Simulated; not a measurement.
Input file:

```yaml
crystal:
  periodic: [false, false, false]
  atoms:
    - { symbol: B, position_ang: [0.055894, 0.066281, 0.007528] }
    - { symbol: O, position_ang: [-0.007992, -0.532079, 1.256138] }
    - { symbol: H, position_ang: [-0.886638, -0.419678, 1.652924] }
    - { symbol: "N", position_ang: [1.266769, 0.002294, -0.72017] }
    - { symbol: H, position_ang: [2.101832, -0.466556, -0.366996] }
    - { symbol: H, position_ang: [1.379547, 0.42096, -1.640414] }
    - { symbol: H, position_ang: [-0.904513, 0.647379, -0.48191] }
basis:
  gaussian: { orbitals: def2-SVP }
hamiltonian:
  xc: revpbe
md:
  timestep: 1.0
  n_steps: 150
  ensemble: nvt_langevin
  temperature: 200.0
  initial_velocities: maxwell_boltzmann
  seed: 661443
  friction: 0.5
```

Launched with:

```bash
$ dft run input.yaml --threads 1 --pin off --max-ram 2048MiB --backend cpu --events-out ev --progress --plain --runs-dir out
```

Hardware: 1 thread of Intel(R) Xeon(R) 6975P-C (Granite Rapids), on a shared host.

Task: Roughly how long does this run take, and how much memory?

Result: 85 s, with a peak of 0.11 GiB, for 151 ionic steps.
